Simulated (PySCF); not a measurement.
Gas-phase reaction: C4H8 (1-butene) → CH4 + C3H4 (allene)

Energies from PySCF, thermal terms from the rigid-rotor harmonic-oscillator model, ideal gas at 1 bar. 'Table' is the NASA 1993 thermochemical table (part measured, part estimated). S°(298 K) at PBE0/def2-TZVP differs from the NASA 1993 table for C4H8 (1-butene) (-15 J/mol/K); whether the harmonic model or the table's entry is off was not settled. † marks an energy on the PBE0/def2-TZVP geometry and frequencies; other levels use their own. MP2 and CCSD(T) freeze the core. 6-31G* has spherical d functions here. All species are closed-shell singlets. MP2 isn't extrapolated to the basis-set limit; its ΔH°(298 K) is 132.5 kJ in def2-SVP and 123.2 kJ in def2-TZVPP. CCSD(T) isn't extrapolated to the basis-set limit. The harmonic model lacks anharmonicity and excited electronic states, which grow with temperature; levels with a mode under 35 cm⁻¹ are left out. Internal rotation in C4H8 (1-butene) is treated as a harmonic vibration of one conformer, which makes the entropy rough.

```
level               ΔH°(298 K), kJ  minus table  ΔG°(2500 K), kJ
------------------  --------------  -----------  ---------------
table                        116.9            -           -186.0
CCSD(T)/def2-SVP†            123.1          6.2           -202.8
HF/6-31G*                    110.2         -6.7           -217.6
HF/def2-TZVP†                 97.4        -19.5           -228.4
M06-2X/def2-TZVP†            111.8         -5.1           -214.0
MP2/def2-SVP†                132.5         15.6           -193.3
MP2/def2-TZVPP†              123.2          6.3           -202.6
PBE/def2-SVP                 115.2         -1.7           -211.4
PBE0/def2-QZVP†              114.8         -2.1           -211.0
PBE0/def2-SVP†               130.3         13.4           -195.6
LDA/def2-TZVP†               140.8         23.9           -185.1
ωB97X-V/def2-TZVP†           122.4          5.5           -203.4
```
